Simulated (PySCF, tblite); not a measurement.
# C₃H₈Si: bond homolysis, EPR parameters, part 3 of 4

tblite 0.8.0 and PySCF 2.14.0. Atoms count from 0.

## (27) Relaxing the molecule with GFN2-xTB

This step treats C₃H₇Si radical, labelled `[CH]=CC[SiH3]` (the label fixes atoms and charge, not where charge and spin sit).

Job settings and geometry (Å):

```
{"job": {"kind": "relax", "xc": "GFN2-xTB", "basis": "xTB"}, "charge": 0, "multiplicity": 2}
C      1.618200    -1.255100     0.438900
C      1.027400    -0.030800     0.464200
C      0.131500     0.519200    -0.536900
Si    -1.688700     0.555600     0.031900
H      1.438600    -1.929900    -0.389900
H      1.219100     0.594400     1.352700
H      0.156800    -0.046500    -1.488300
H      0.396400     1.577200    -0.781200
H     -2.156000    -0.863200     0.273400
H     -2.569100     1.197100    -0.962500
H     -1.805500     1.294200     1.330200
```

The log of the run:

```text
step      E/eV     max force
  0    -314.79664    4.166
  1    -314.98856    2.995
  2    -315.05695    0.869
  3    -315.07603    0.574
  4    -315.09969    0.242
  5    -315.10444    0.198
  6    -315.10918    0.134
  7    -315.11076    0.137
  8    -315.11311    0.116
  9    -315.11430    0.095
 10    -315.11553    0.099
 11    -315.11687    0.115
 12    -315.11858    0.160
 13    -315.12031    0.145
 14    -315.12176    0.085
 15    -315.12270    0.082
 16    -315.12325    0.070
 17    -315.12358    0.047
 18    -315.12379    0.035
 19    -315.12395    0.034
 20    -315.12411    0.041
 21    -315.12427    0.039
 22    -315.12442    0.030
 23    -315.12452    0.029
 24    -315.12457    0.014
 25    -315.12459    0.016
 26    -315.12462    0.016
 27    -315.12466    0.023
 28    -315.12470    0.022
 29    -315.12473    0.015
 30    -315.12476    0.017
 31    -315.12480    0.018
 32    -315.12485    0.024
 33    -315.12490    0.020
 34    -315.12493    0.019
 35    -315.12495    0.019
 36    -315.12498    0.018
 37    -315.12504    0.026
 38    -315.12510    0.026
 39    -315.12516    0.020
 40    -315.12521    0.018
 41    -315.12526    0.021
 42    -315.12532    0.027
 43    -315.12539    0.022
 44    -315.12544    0.018
 45    -315.12548    0.016
 46    -315.12555    0.029
 47    -315.12565    0.038
 48    -315.12575    0.030
 49    -315.12581    0.019
 50    -315.12583    0.016
 51    -315.12585    0.014
 52    -315.12587    0.018
 53    -315.12590    0.015
 54    -315.12593    0.012
 55    -315.12595    0.014
 56    -315.12597    0.014
 57    -315.12599    0.013
 58    -315.12601    0.012
 59    -315.12603    0.011
 60    -315.12605    0.009
```

Step by step: (not every step is listed)

```csv
step,energy from step 0 (eV),largest force (eV/Å)
0,0.0000,4.1664
1,-0.1919,2.9951
2,-0.2603,0.8691
3,-0.2794,0.5735
4,-0.3030,0.2420
5,-0.3078,0.1984
6,-0.3125,0.1342
7,-0.3141,0.1366
8,-0.3165,0.1156
12,-0.3219,0.1597
16,-0.3266,0.0695
20,-0.3275,0.0411
24,-0.3279,0.0139
28,-0.3281,0.0220
32,-0.3282,0.0238
36,-0.3283,0.0177
40,-0.3286,0.0182
44,-0.3288,0.0181
48,-0.3291,0.0300
52,-0.3292,0.0177
55,-0.3293,0.0140
56,-0.3293,0.0142
57,-0.3293,0.0132
58,-0.3294,0.0124
59,-0.3294,0.0110
60,-0.3294,0.0094
```

Distances of close pairs at the start and the end, largest changes first:

```csv
bond,before (Å),after (Å),change (Å)
C0–C1,1.360,1.290,-0.070
C1–C2,1.452,1.517,+0.066
Si3–H8,1.513,1.462,-0.051
Si3–H10,1.498,1.464,-0.034
C2–H7,1.118,1.092,-0.026
C1–H5,1.103,1.084,-0.019
C0–H4,1.084,1.065,-0.018
C2–H6,1.107,1.091,-0.017
```

The next job starts from the end point, and lists it.

## (28) Infrared spectrum with GFN2-xTB

Job settings and geometry (Å):

```
{"job": {"kind": "ir", "xc": "GFN2-xTB", "basis": "xTB"}, "charge": 0, "multiplicity": 2}
C      1.605971    -1.208964     0.358672
C      0.992006    -0.080034     0.469018
C      0.070195     0.532987    -0.568768
Si    -1.726966     0.574078     0.064312
H      1.685171    -2.008595    -0.340748
H      1.106931     0.529860     1.358265
H      0.135539    -0.038299    -1.495380
H      0.418963     1.545568    -0.779784
H     -2.179164    -0.797471     0.294083
H     -2.567082     1.227585    -0.941499
H     -1.772883     1.335557     1.314213
```

The log of the run:

```text
mode    cm-1     km/mol
  1      81.2      0.10
  2     111.9      0.20
  3     233.0      0.88
  4     347.0      1.23
  5     507.3     32.46
  6     527.8     41.52
  7     585.0      5.30
  8     707.1     71.57
  9     745.5     39.48
 10     778.3    136.47
 11     785.2    245.55
 12     787.5    385.05
 13     819.7     85.17
 14     920.5     17.82
 15     976.7     27.42
 16    1081.8     14.17
 17    1181.0     14.62
 18    1247.6      1.51
 19    1457.4      2.62
 20    1711.2     13.42
 21    2257.2    392.00
 22    2262.0    242.85
 23    2279.9    261.78
 24    2961.0     33.54
 25    2985.4     13.04
 26    2997.2     49.96
 27    3188.2     20.01
ZPE 206.497  H(298)-E 225.959  G(298)-E 128.274 kJ/mol  S 327.64 J/(mol K)
```

Which atoms move in the most intense modes:

```csv
cm⁻¹,km/mol,atoms
707,71.6,"H4 35 %, C2 26 %, Si3 12 %, C0 12 %"
778,136.5,"H9 43 %, H8 33 %, H10 13 %"
785,245.6,"H10 51 %, H8 29 %"
788,385.1,"H10 33 %, H9 32 %, H8 20 %"
820,85.2,"C2 25 %, H6 22 %, H7 12 %, H4 11 %"
2257,392.0,"H9 85 %, H10 11 %"
2262,242.8,"H10 85 %, H9 12 %"
2280,261.8,H8 96 %
```

## (29) Relaxing the molecule at PBE0-D3(BJ)/def2-SVP

This step treats C₃H₇Si radical, labelled `[CH]=CC[SiH3]` (the label fixes atoms and charge, not where charge and spin sit).

Settings changed since step 28:

```diff
@@ -1,2 +1,2 @@
-{"job": {"kind": "ir", "xc": "GFN2-xTB", "basis": "xTB"}, "charge": 0, "multiplicity": 2}
+{"job": {"xc": "PBE0", "basis": "def2-SVP", "d3": "d3bj", "grid": 1, "kind": "geom"}, "charge": 0, "multiplicity": 2}
 C      1.605971    -1.208964     0.358672
```

The log of the run:

```text
step   0  E = -407.46385823  max force = 0.027359
step   1  E = -407.46709445  max force = 0.004293
step   2  E = -407.46717035  max force = 0.000609
step   3  E = -407.46717995  max force = 0.000343
optimisation converged
```

Run time: 17 s. Hardware: 1 thread of Arm Neoverse V1, shared host.

Along the way:

```csv
step,energy from step 0 (eV),largest force component (eV/Å)
0,0.0000,1.4069
1,-0.0881,0.2208
2,-0.0901,0.0313
3,-0.0904,0.0176
```

Close pairs (by a distance rule), those that changed most:

```csv
bond,before (Å),after (Å),change (Å)
Si3–H9,1.464,1.496,+0.032
Si3–H8,1.462,1.494,+0.031
Si3–H10,1.464,1.495,+0.031
C0–C1,1.290,1.317,+0.027
C0–H4,1.065,1.090,+0.025
C1–H5,1.084,1.101,+0.017
C2–H7,1.092,1.104,+0.012
C2–H6,1.091,1.102,+0.011
```

The end geometry stands in the next job.

```csv
at the end point,value
point group (found at 0.08 Å tolerance),C1
"rotational constants (GHz, main isotopes)","16.512, 2.846, 2.739"
dipole moment (D),0.92
⟨S²⟩,0.767
```

## (30) Single point (C₃H₇Si radical, [CH]=CC[SiH3]): M06-2X/def2-TZVP

Geometry: PBE0-D3(BJ)/def2-SVP.

Job settings and geometry (Å):

```
{"job": {"kind": "sp", "xc": "M06-2X", "basis": "def2-TZVP", "grid": 3}, "charge": 0, "multiplicity": 2}
C      1.640748    -1.193210     0.369000
C      1.021582    -0.034833     0.461128
C      0.074865     0.546408    -0.556030
Si    -1.719587     0.538780     0.054038
H      1.718729    -2.016697    -0.341563
H      1.177054     0.568857     1.368535
H      0.121755    -0.009941    -1.505821
H      0.349574     1.592278    -0.778109
H     -2.188363    -0.864020     0.262204
H     -2.604365     1.207371    -0.950202
H     -1.818554     1.279461     1.349295
```

The log of the run:

```text
coarse grid: 39256 points
cycle   1  E = -407.8489387096  dE =  2.079e-01  |g| = 1.776e-01  |ddm| = 1.649e+00
cycle   2  E = -407.8671625359  dE = -1.822e-02  |g| = 9.957e-02  |ddm| = 2.602e-01
cycle   3  E = -407.8725125284  dE = -5.350e-03  |g| = 4.033e-02  |ddm| = 1.314e-01
cycle   4  E = -407.8736857481  dE = -1.173e-03  |g| = 1.853e-02  |ddm| = 5.634e-02
cycle   5  E = -407.8739620325  dE = -2.763e-04  |g| = 8.510e-03  |ddm| = 1.916e-02
cycle   6  E = -407.8740711993  dE = -1.092e-04  |g| = 3.156e-03  |ddm| = 1.804e-02
cycle   7  E = -407.8740979183  dE = -2.672e-05  |g| = 1.381e-03  |ddm| = 9.101e-03
cycle   8  E = -407.8741039486  dE = -6.030e-06  |g| = 7.846e-04  |ddm| = 3.827e-03
final grid: 130192 points
cycle   9  E = -407.8742114660  dE = -8.847e-06  |g| = 1.108e-03  |ddm| = 1.181e-02
cycle  10  E = -407.8742121071  dE = -6.411e-07  |g| = 8.346e-04  |ddm| = 1.887e-03
cycle  11  E = -407.8742124987  dE = -3.915e-07  |g| = 3.572e-04  |ddm| = 6.992e-04
cycle  12  E = -407.8742126634  dE = -1.647e-07  |g| = 1.726e-04  |ddm| = 4.701e-04
cycle  13  E = -407.8742127678  dE = -1.044e-07  |g| = 8.494e-05  |ddm| = 5.462e-04
cycle  14  E = -407.8742127908  dE = -2.298e-08  |g| = 3.406e-05  |ddm| = 2.815e-04
cycle  15  E = -407.8742127939  dE = -3.140e-09  |g| = 7.542e-06  |ddm| = 1.302e-04
converged SCF energy = -407.8742127939
```

Wall time 31 s (1 thread of Arm Neoverse V1, shared host); peak memory 0.83 GiB.

## (31) Geometry optimisation with GFN2-xTB

This step treats C3H7Si radical, labelled `C=C[CH][SiH3]` (the label fixes atoms and charge, not where charge and spin sit).

Job settings and geometry (Å):

```
{"job": {"kind": "relax", "xc": "GFN2-xTB", "basis": "xTB"}, "charge": 0, "multiplicity": 2}
C      1.618200    -1.255100     0.438900
C      1.027400    -0.030800     0.464200
C      0.131500     0.519200    -0.536900
Si    -1.688700     0.555600     0.031900
H      2.242000    -1.608800     1.263700
H      1.430900    -1.927800    -0.410100
H      1.230500     0.602000     1.350400
H      0.396400     1.577200    -0.781200
H     -2.156000    -0.863200     0.273400
H     -2.569100     1.197100    -0.962500
H     -1.805500     1.294200     1.330200
```

The log of the run:

```text
step      E/eV     max force
  0    -315.33304    1.914
  1    -315.44155    1.495
  2    -315.53146    0.989
  3    -315.56483    0.367
  4    -315.58062    0.408
  5    -315.59400    0.390
  6    -315.60537    0.370
  7    -315.61688    0.350
  8    -315.62608    0.329
  9    -315.63537    0.304
 10    -315.64621    0.307
 11    -315.65935    0.395
 12    -315.67586    0.413
 13    -315.69460    0.351
 14    -315.70899    0.379
 15    -315.71721    0.323
 16    -315.72468    0.239
 17    -315.73256    0.196
 18    -315.73882    0.224
 19    -315.74500    0.227
 20    -315.75298    0.294
 21    -315.76529    0.351
 22    -315.78162    0.449
 23    -315.80209    0.540
 24    -315.82592    0.606
 25    -315.85808    0.891
 26    -315.88398    1.166
 27    -315.97298    0.845
 28    -316.06308    1.230
 29    -316.07135    1.411
 30    -316.14074    0.524
 31    -316.17292    0.774
 32    -316.19397    0.669
 33    -316.20186    0.638
 34    -316.21851    0.268
 35    -316.23237    0.295
 36    -316.24422    0.340
 37    -316.25069    0.248
 38    -316.25356    0.168
 39    -316.25562    0.144
 40    -316.25865    0.188
 41    -316.26115    0.157
 42    -316.26256    0.100
 43    -316.26319    0.068
 44    -316.26361    0.060
 45    -316.26406    0.060
 46    -316.26453    0.064
 47    -316.26493    0.075
 48    -316.26535    0.088
 49    -316.26587    0.095
 50    -316.26640    0.075
 51    -316.26671    0.037
 52    -316.26680    0.021
 53    -316.26684    0.018
 54    -316.26688    0.018
 55    -316.26693    0.021
 56    -316.26700    0.033
 57    -316.26707    0.039
 58    -316.26716    0.035
 59    -316.26724    0.020
 60    -316.26730    0.018
 61    -316.26734    0.014
 62    -316.26737    0.019
 63    -316.26741    0.020
 64    -316.26747    0.026
 65    -316.26752    0.023
 66    -316.26754    0.013
 67    -316.26755    0.011
 68    -316.26756    0.012
 69    -316.26758    0.012
 70    -316.26759    0.011
 71    -316.26760    0.007
 72    -316.26250    0.348
 73    -316.26745    0.251
 74    -316.27203    0.165
 75    -316.27244    0.118
 76    -316.27287    0.051
 77    -316.27293    0.029
 78    -316.27301    0.019
 79    -316.27304    0.021
 80    -316.27309    0.018
 81    -316.27313    0.021
 82    -316.27317    0.022
 83    -316.27323    0.024
 84    -316.27329    0.023
 85    -316.27335    0.018
 86    -316.27340    0.020
 87    -316.27347    0.032
 88    -316.27360    0.049
 89    -316.27383    0.064
 90    -316.27413    0.068
 91    -316.27440    0.067
 92    -316.27466    0.072
 93    -316.27503    0.086
 94    -316.27562    0.104
 95    -316.27645    0.114
 96    -316.27727    0.098
 97    -316.27789    0.080
 98    -316.27837    0.101
 99    -316.27882    0.108
100    -316.27958    0.126
101    -316.28047    0.102
102    -316.28186    0.085
103    -316.28238    0.089
104    -316.28352    0.089
105    -316.28504    0.084
106    -316.28560    0.113
107    -316.28667    0.134
108    -316.29060    0.148
109    -316.29227    0.092
110    -316.29378    0.110
111    -316.29408    0.160
112    -316.29522    0.060
113    -316.29545    0.048
114    -316.29584    0.063
115    -316.29608    0.078
116    -316.29663    0.081
117    -316.29703    0.052
118    -316.29728    0.031
119    -316.29738    0.024
120    -316.29748    0.032
121    -316.29761    0.036
122    -316.29772    0.025
123    -316.29778    0.024
124    -316.29782    0.020
125    -316.29785    0.012
126    -316.29787    0.009
```

Along the way: (not every step is listed)

```csv
step,energy from step 0 (eV),largest force (eV/Å)
0,0.0000,1.9136
1,-0.1085,1.4946
2,-0.1984,0.9887
3,-0.2318,0.3674
4,-0.2476,0.4081
5,-0.2610,0.3902
6,-0.2723,0.3703
7,-0.2838,0.3496
8,-0.2930,0.3288
19,-0.4120,0.2271
30,-0.8077,0.5238
41,-0.9281,0.1572
52,-0.9338,0.0208
63,-0.9344,0.0201
74,-0.9390,0.1655
85,-0.9403,0.0180
96,-0.9442,0.0977
107,-0.9536,0.1343
118,-0.9642,0.0308
121,-0.9646,0.0364
122,-0.9647,0.0254
123,-0.9647,0.0244
124,-0.9648,0.0203
125,-0.9648,0.0124
126,-0.9648,0.0091
```

Close pairs (by a distance rule), those that changed most:

```csv
bond,before (Å),after (Å),change (Å)
C1–C2,1.452,1.388,-0.063
Si3–H8,1.513,1.468,-0.045
C2–Si3,1.907,1.867,-0.040
C2–H7,1.118,1.082,-0.036
Si3–H10,1.498,1.468,-0.030
C0–H5,1.099,1.076,-0.024
C1–H6,1.108,1.086,-0.022
C0–H4,1.093,1.075,-0.018
```

The final coordinates are the input of the step that follows.

## (32) Harmonic vibrations with GFN2-xTB

Job settings and geometry (Å):

```
{"job": {"kind": "ir", "xc": "GFN2-xTB", "basis": "xTB"}, "charge": 0, "multiplicity": 2}
C      1.206053    -1.128027     0.812685
C      1.276298     0.140201     0.317759
C      0.187193     0.889360    -0.106400
Si    -1.597911     0.343073    -0.085270
H      2.086972    -1.659300     1.126102
H      0.262454    -1.636377     0.902442
H      2.260232     0.595181     0.251239
H      0.403797     1.882726    -0.476905
H     -1.797926    -0.844056    -0.926017
H     -2.407024     1.445735    -0.607087
H     -2.031300     0.026392     1.281482
```

The log of the run:

```text
mode    cm-1     km/mol
  1      96.3      0.48
  2     195.6      0.32
  3     213.1      0.12
  4     469.7     12.87
  5     511.6     38.38
  6     526.4     18.55
  7     577.0     66.57
  8     651.7     43.10
  9     754.4     11.93
 10     790.9    132.06
 11     798.5    337.69
 12     801.2     69.95
 13     805.4    249.92
 14     967.3      9.50
 15     994.9      3.47
 16    1144.8      2.18
 17    1288.2      0.33
 18    1346.2     16.13
 19    1402.9     13.22
 20    1499.1      3.47
 21    2205.1    415.00
 22    2218.7    184.95
 23    2258.1    298.82
 24    3010.6     50.54
 25    3050.7     40.61
 26    3113.0     12.92
 27    3147.9     43.42
ZPE 208.385  H(298)-E 227.140  G(298)-E 131.060 kJ/mol  S 322.25 J/(mol K)
```

Which atoms move in the most intense modes:

```csv
cm⁻¹,km/mol,atoms
577,66.6,"H9 37 %, C1 18 %, Si3 15 %"
791,132.1,"H9 49 %, H10 19 %, H8 15 %"
798,337.7,"H10 36 %, H8 36 %, Si3 14 %"
801,70.0,"H4 34 %, H5 25 %, C0 22 %"
805,249.9,"H8 34 %, H10 30 %, H9 27 %"
2205,415.0,"H8 49 %, H10 47 %"
2219,184.9,"H10 49 %, H8 48 %"
2258,298.8,H9 96 %
```

## (33) Relaxing the molecule at PBE0-D3(BJ)/def2-SVP

This step treats C3H7Si radical, labelled `C=C[CH][SiH3]` (the label fixes atoms and charge, not where charge and spin sit).

Settings changed since step 32:

```diff
@@ -1,2 +1,2 @@
-{"job": {"kind": "ir", "xc": "GFN2-xTB", "basis": "xTB"}, "charge": 0, "multiplicity": 2}
+{"job": {"xc": "PBE0", "basis": "def2-SVP", "d3": "d3bj", "grid": 1, "kind": "geom"}, "charge": 0, "multiplicity": 2}
 C      1.206053    -1.128027     0.812685
```

The log of the run:

```text
step   0  E = -407.50834087  max force = 0.012057
step   1  E = -407.51040851  max force = 0.002273
step   2  E = -407.51042607  max force = 0.000109
step   3  E = -407.51042818  max force = 0.000193
optimisation converged
```

It took 17 s on 1 thread of Arm Neoverse V1, shared host.

Relaxation path:

```csv
step,energy from step 0 (eV),largest force component (eV/Å)
0,0.0000,0.6200
1,-0.0563,0.1169
2,-0.0567,0.0056
3,-0.0568,0.0099
```

Distances of close pairs at the start and the end, largest changes first:

```csv
bond,before (Å),after (Å),change (Å)
Si3–H9,1.464,1.493,+0.029
Si3–H10,1.468,1.498,+0.029
Si3–H8,1.468,1.498,+0.029
C0–H5,1.076,1.094,+0.019
C0–C1,1.363,1.381,+0.018
C0–H4,1.075,1.092,+0.016
C2–H7,1.082,1.096,+0.014
C1–H6,1.086,1.098,+0.011
```

The end geometry stands in the next job.

```csv
at the end point,value
point group (found at 0.08 Å tolerance),Cs
"rotational constants (GHz, main isotopes)","13.440, 3.393, 2.797"
dipole moment (D),0.88
⟨S²⟩,0.790
```

## (34) Single point (C3H7Si radical, C=C[CH][SiH3]): M06-2X/def2-TZVP

Geometry: PBE0-D3(BJ)/def2-SVP.

Job settings and geometry (Å):

```
{"job": {"kind": "sp", "xc": "M06-2X", "basis": "def2-TZVP", "grid": 3}, "charge": 0, "multiplicity": 2}
C      1.217206    -1.138611     0.808378
C      1.279865     0.148614     0.310941
C      0.186186     0.912245    -0.107830
Si    -1.595380     0.351849    -0.082144
H      2.118303    -1.672171     1.117300
H      0.264800    -1.668136     0.910503
H      2.274851     0.606505     0.240713
H      0.400914     1.920332    -0.480019
H     -1.800416    -0.868628    -0.925546
H     -2.458257     1.450142    -0.610438
H     -2.044806     0.012272     1.305524
```

The log of the run:

```text
coarse grid: 39256 points
cycle   1  E = -407.8933132390  dE =  2.106e-01  |g| = 1.623e-01  |ddm| = 1.623e+00
cycle   2  E = -407.9064577616  dE = -1.314e-02  |g| = 9.913e-02  |ddm| = 2.047e-01
cycle   3  E = -407.9115827014  dE = -5.125e-03  |g| = 3.698e-02  |ddm| = 1.012e-01
cycle   4  E = -407.9125721894  dE = -9.895e-04  |g| = 1.593e-02  |ddm| = 3.914e-02
cycle   5  E = -407.9127747456  dE = -2.026e-04  |g| = 6.197e-03  |ddm| = 1.616e-02
cycle   6  E = -407.9128483797  dE = -7.363e-05  |g| = 2.670e-03  |ddm| = 1.320e-02
cycle   7  E = -407.9128593601  dE = -1.098e-05  |g| = 9.516e-04  |ddm| = 5.756e-03
cycle   8  E = -407.9128602278  dE = -8.677e-07  |g| = 3.938e-04  |ddm| = 1.361e-03
final grid: 130192 points
cycle   9  E = -407.9133085919  dE = -8.151e-06  |g| = 1.021e-03  |ddm| = 9.165e-03
cycle  10  E = -407.9133089255  dE = -3.336e-07  |g| = 4.770e-04  |ddm| = 1.267e-03
cycle  11  E = -407.9133090032  dE = -7.773e-08  |g| = 1.128e-04  |ddm| = 3.849e-04
cycle  12  E = -407.9133090164  dE = -1.319e-08  |g| = 7.379e-05  |ddm| = 1.842e-04
cycle  13  E = -407.9133090219  dE = -5.414e-09  |g| = 2.614e-05  |ddm| = 8.791e-05
converged SCF energy = -407.9133090219
```

Run time: 25 s. Hardware: 1 thread of Arm Neoverse V1, shared host; peak memory 0.83 GiB.

[end of part 3 of 4]
